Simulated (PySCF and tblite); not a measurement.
Results of a calculation; reference values are marked as such.
1,3-Pentadiene, (Z)-, C5H8, numbered as in [CH2:1]=[CH:2]/[CH:3]=[CH:4]\[CH3:5].

Conformers came from 60 starts (ETKDG and KDG, MMFF94s, GFN2-xTB); geometries are PBE0-D3(BJ)/def2-SVP. Energies: B3LYP-D3(BJ)/def2-TZVP, with GFN2-xTB thermal terms (modes under about 100 cm⁻¹ blended into free rotors). Symmetry numbers and mirror images are counted. Conformers within 3 kcal/mol (GFN2-xTB free energy) were kept, 3 at most. Of two unlike H on one atom, a is the less shielded (PBE0/pcSseg-1). Programs: PySCF with density fitting and tblite.

An NOE distance is ⟨r⁻⁶⟩^(−1/6) over all pairs of like atoms and, for the average, over conformers.

Torsions listed: C1–C2–C3–C4. Of a mirror pair one member is shown.

```
conformer  shape  weight %
        1   180°      99.6
        2    36°       0.4
```

(1) Which H–H contacts under 3.5 Å would NOEs report (pairs on one atom left out) at 298.15 K?

(2) In a model where alignment follows shape alone (order matrix 0.001 × (3G/tr G − 1)/2, G the second moments of the atom positions; splitting J + 2D), what are the one-bond C–H dipolar couplings D?

## Answers

(1) 
```
      pair  in 1 (Å)  in 2 (Å)  average (Å)
 H3 ··· H4      2.36      2.33         2.36
H1b ··· H2      2.44      2.41         2.44
H1a ··· H3      2.49      3.79         2.49
 H2 ··· H5      2.49      4.24         2.49
 H4 ··· H5      2.67      2.67         2.67
H1a ··· H2      3.09      3.08         3.09
 H2 ··· H3      3.12      2.45         3.12
```

Longer pairs under the limit may be missing.

(2) H1a 0.4 Hz (0.4 in conformer 1), H1b -2.4 Hz (-2.4 in conformer 1), H2 1.1 Hz (1.1 in conformer 1), H3 0.7 Hz (0.7 in conformer 1), H4 -0.2 Hz (-0.2 in conformer 1), H5 0.6 Hz (0.6 in conformer 1).

Cost: the run behind this (13 atoms in its input) needed 47 s of wall time on one thread of AMD EPYC 7B13. The host was shared, so the time is rough.
